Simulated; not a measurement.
System: NO2, charge 0, multiplicity 2. It need not be the lowest isomer of its formula. 
Geometry from a B3LYP-D3(BJ)/def2-TZVP optimisation:
```xyz
3

N      0.0134    -0.0054    -0.3206
O      1.0522     0.2917     0.1797
O     -1.0640    -0.2870     0.1008
```
Charge 0, spin multiplicity 2.

Atomisation energy built up term by term with the program (kcal/mol; UHF references for open shells; valence terms freeze the core; atomic spin-orbit terms are left out). Basis-set limits of correlation are two-point, X^-3; Hartree-Fock from the larger set.

```tsv
term	basis	kcal/mol
Hartree-Fock	cc-pVQZ	55.52
CCSD correlation	CBS(cc-pVTZ,cc-pVQZ)	150.98
(T)	CBS(cc-pVTZ,cc-pVQZ)	18.69
CCSDT - CCSD(T)	cc-pVDZ	0.14
core correlation	cc-pwCVTZ	0.98
scalar relativity (X2C)	cc-pVTZ-DK against cc-pVTZ	-0.43
sum: De		225.9
```

(T) makes 8.3 % of the CCSD(T) atomisation energy.
